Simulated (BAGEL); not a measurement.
# SiP2H6 (SMILES P[SiH2]P): RI-MP2/cc-pVDZ (density fitting with qzvpp-jkfit)

Aim: the energy change on altering one bond length of SiP2H6 at RI-MP2/cc-pVDZ (density fitting with qzvpp-jkfit), from 2 runs. 

The results are computed with BAGEL 1.2.2.

2 further runs of the same task are left out: 2 set aside as unsound or not needed.

## Step 1: The structure to begin with

SiP2H6: 9 atoms, total charge 0, spin state singlet. As SMILES, `P[SiH2]P`. The coordinates come from a GFN2-xTB relaxation. This is one conformer, not always the lowest.

Bond lengths: P1–Si2 2.244 Å, Si2–P3 2.244 Å, P1–H4 1.384 Å, P1–H5 1.382 Å, Si2–H6 1.466 Å, Si2–H7 1.472 Å, P3–H8 1.384 Å, P3–H9 1.382 Å. Some angles: P1–Si2–P3 107.6°, P1–Si2–H6 107.2°, P1–Si2–H7 113.4°, P3–Si2–H6 107.2°, P3–Si2–H7 113.4°, Si2–P1–H4 95.6°, Si2–P1–H5 94.5°, Si2–P3–H8 95.6°, Si2–P3–H9 94.5°, H6–Si2–H7 107.7°.

## Step 2: A single-point energy at RI-MP2/cc-pVDZ (density fitting with qzvpp-jkfit)

Input file input.json:

```json
{ "bagel": [

{
  "title": "molecule",
  "basis": "cc-pvdz.json",
  "df_basis": "qzvpp-jkfit",
  "angstrom": true,
  "geometry": [
    { "atom": "P", "xyz": [      -1.502380,       0.734570,      -1.096900 ] },
    { "atom": "Si", "xyz": [       0.326950,       0.527530,       0.186000 ] },
    { "atom": "P", "xyz": [      -0.051420,      -1.137600,       1.641770 ] },
    { "atom": "H", "xyz": [      -1.271870,      -0.406230,      -1.846510 ] },
    { "atom": "H", "xyz": [      -0.888480,       1.547490,      -2.030420 ] },
    { "atom": "H", "xyz": [       0.453020,       1.763800,       0.964350 ] },
    { "atom": "H", "xyz": [       1.568430,       0.357860,      -0.587280 ] },
    { "atom": "H", "xyz": [       0.099720,      -2.159820,       0.720430 ] },
    { "atom": "H", "xyz": [       1.266050,      -1.227610,       2.048550 ] }
  ]
},

{
  "title": "hf"
},

{
  "title": "mp2",
  "ncore": 15
}

]}
```

The basis set cc-pVDZ is read from a file made from the Basis Set Exchange's data (not shown).

Started as:

```console
$ BAGEL_NUM_THREADS=1 BAGEL input.json > input.out
```

The program printed:

```text
* using 1 threads per process

  ===============================================================
  ===============================================================

  *** Geometry ***

  { "atom" : "P", "xyz" : [     -2.839087,      1.388136,     -2.072841 ] },
  { "atom" : "Si", "xyz" : [      0.617846,      0.996887,      0.351489 ] },
  { "atom" : "P", "xyz" : [     -0.097170,     -2.149752,      3.102496 ] },
  { "atom" : "H", "xyz" : [     -2.403486,     -0.767663,     -3.489398 ] },
  { "atom" : "H", "xyz" : [     -1.678984,      2.924332,     -3.836938 ] },
  { "atom" : "H", "xyz" : [      0.856084,      3.333099,      1.822357 ] },
  { "atom" : "H", "xyz" : [      2.963903,      0.676257,     -1.109798 ] },
  { "atom" : "H", "xyz" : [      0.188443,     -4.081468,      1.361415 ] },
  { "atom" : "H", "xyz" : [      2.392488,     -2.319847,      3.871198 ] },

  Number of auxiliary basis functions:      492

  Since a DF basis is specified, we compute 2- and 3-index integrals:
    o Being stored without compression. Storage requirement is 0.028 GB

  Number of basis functions:       84
  Number of electrons      :       50

    * METHOD: MOLECULE                             0.22

  *** RHF ***

  === Nuclear Repulsion ===
   196.2492261955

      * DIIS with orbital gradients will be used.

  === RHF iteration (cc-pvdz.json) ===
      0       -973.81855434          0.00868575           0.08
      1       -973.88931733          0.00316261           0.08
      2       -973.89744070          0.00117364           0.07
      3       -973.89875527          0.00015769           0.07
      4       -973.89879019          0.00004273           0.07
      5       -973.89879333          0.00001137           0.07
      6       -973.89879351          0.00000274           0.07
      7       -973.89879352          0.00000071           0.07
      8       -973.89879352          0.00000018           0.07
      9       -973.89879352          0.00000005           0.08
     10       -973.89879352          0.00000002           0.07
     11       -973.89879352          0.00000000           0.07
    * SCF iteration converged.

    * Permanent dipole moment:
           (   -0.527479,     0.087203,     0.338047) a.u.

    * METHOD: HF                                   1.04

  *** RHF ***

  === Nuclear Repulsion ===
   196.2492261955

      * DIIS with orbital gradients will be used.

  === RHF iteration (cc-pvdz.json) ===
      0       -973.89879352          0.00000000           0.07
    * SCF iteration converged.

    * Permanent dipole moment:
           (   -0.527479,     0.087203,     0.338047) a.u.

  === DF-MP2 calculation ===

    * freezing 15 orbitals
    * 3-index integral transformation done
    * assembly done

      MP2 correlation energy:   -0.3506924206      0.03

      MP2 total energy:       -974.2494859386

    * METHOD: MP2                                  0.18

  ===============================================================
```

Wall time 1.6 s (1 thread of Arm Neoverse V2, shared host); peak memory 0.12 GiB.

## Step 3: The distorted shape, same level

Input file mp2.json:

```json
{ "bagel": [

{
  "title": "molecule",
  "basis": "cc-pvdz.json",
  "df_basis": "qzvpp-jkfit",
  "angstrom": true,
  "geometry": [
    { "atom": "P", "xyz": [   -1.874785,    0.785466,   -0.864941 ] },
    { "atom": "Si", "xyz": [   -0.045455,    0.578426,    0.417959 ] },
    { "atom": "P", "xyz": [   -0.423825,   -1.086704,    1.873729 ] },
    { "atom": "H", "xyz": [   -1.644275,   -0.355334,   -1.614551 ] },
    { "atom": "H", "xyz": [   -1.260885,    1.598386,   -1.798461 ] },
    { "atom": "H", "xyz": [    0.080615,    1.814696,    1.196309 ] },
    { "atom": "H", "xyz": [    1.568430,    0.357860,   -0.587280 ] },
    { "atom": "H", "xyz": [   -0.272685,   -2.108924,    0.952389 ] },
    { "atom": "H", "xyz": [    0.893645,   -1.176714,    2.280509 ] }
  ]
},
{
  "title": "hf"
},
{
  "title": "mp2",
  "ncore": 15
}

]}
```

The basis set cc-pVDZ is read from a file made from the Basis Set Exchange's data (not shown).

Started as:

```console
$ BAGEL_NUM_THREADS=1 BAGEL mp2.json > mp2.out
```

The program printed:

```text
* using 1 threads per process

  ===============================================================
  ===============================================================

  *** Geometry ***

  { "atom" : "P", "xyz" : [     -3.542830,      1.484316,     -1.634502 ] },
  { "atom" : "Si", "xyz" : [     -0.085898,      1.093067,      0.789828 ] },
  { "atom" : "P", "xyz" : [     -0.800913,     -2.053573,      3.540835 ] },
  { "atom" : "H", "xyz" : [     -3.107229,     -0.671484,     -3.051059 ] },
  { "atom" : "H", "xyz" : [     -2.382727,      3.020512,     -3.398599 ] },
  { "atom" : "H", "xyz" : [      0.152340,      3.429278,      2.260696 ] },
  { "atom" : "H", "xyz" : [      2.963903,      0.676257,     -1.109798 ] },
  { "atom" : "H", "xyz" : [     -0.515300,     -3.985289,      1.799754 ] },
  { "atom" : "H", "xyz" : [      1.688744,     -2.223667,      4.309537 ] },

  Number of auxiliary basis functions:      492

  Since a DF basis is specified, we compute 2- and 3-index integrals:
    o Being stored without compression. Storage requirement is 0.028 GB

  Number of basis functions:       84
  Number of electrons      :       50

    * METHOD: MOLECULE                             0.21

  *** RHF ***

  === Nuclear Repulsion ===
   194.5083653752

      * DIIS with orbital gradients will be used.

  === RHF iteration (cc-pvdz.json) ===
      0       -973.78592318          0.00819893           0.08
      1       -973.85330011          0.00302860           0.07
      2       -973.86122074          0.00116752           0.07
      3       -973.86254376          0.00016126           0.07
      4       -973.86257948          0.00004669           0.07
      5       -973.86258312          0.00001231           0.07
      6       -973.86258335          0.00000304           0.07
      7       -973.86258337          0.00000080           0.07
      8       -973.86258337          0.00000020           0.07
      9       -973.86258337          0.00000006           0.07
     10       -973.86258337          0.00000002           0.07
     11       -973.86258337          0.00000000           0.07
    * SCF iteration converged.

    * Permanent dipole moment:
           (   -0.187494,     0.101221,     0.167559) a.u.

    * METHOD: HF                                   1.04

  *** RHF ***

  === Nuclear Repulsion ===
   194.5083653752

      * DIIS with orbital gradients will be used.

  === RHF iteration (cc-pvdz.json) ===
      0       -973.86258337          0.00000000           0.08
    * SCF iteration converged.

    * Permanent dipole moment:
           (   -0.187494,     0.101221,     0.167559) a.u.

  === DF-MP2 calculation ===

    * freezing 15 orbitals
    * 3-index integral transformation done
    * assembly done

      MP2 correlation energy:   -0.3530321075      0.03

      MP2 total energy:       -974.2156154743

    * METHOD: MP2                                  0.19

  ===============================================================
```

It took 1.6 s on 1 thread of Arm Neoverse V2, shared host; peak memory 0.12 GiB.

## Step 4: Summary of results

Level: RI-MP2/cc-pVDZ (density fitting with qzvpp-jkfit), 15 core orbitals frozen.

| quantity | value |
| --- | --- |
| first shape: total energy | -974.24949 Eh |
| first shape: correlation energy (15 core orbitals frozen) | -350.7 mEh |
| distorted shape: total energy | -974.21562 Eh |
| distorted shape: correlation energy (15 core orbitals frozen) | -353.0 mEh |
| energy change with the Si2–H7 bond stretched from 1.472 to 1.914 Å | 0.922 eV |

With the Si2–H7 bond stretched from 1.472 to 1.914 Å the energy rises by 0.92 eV (21.3 kcal/mol). The first shape isn't relaxed at this level, so the change isn't measured from a minimum.
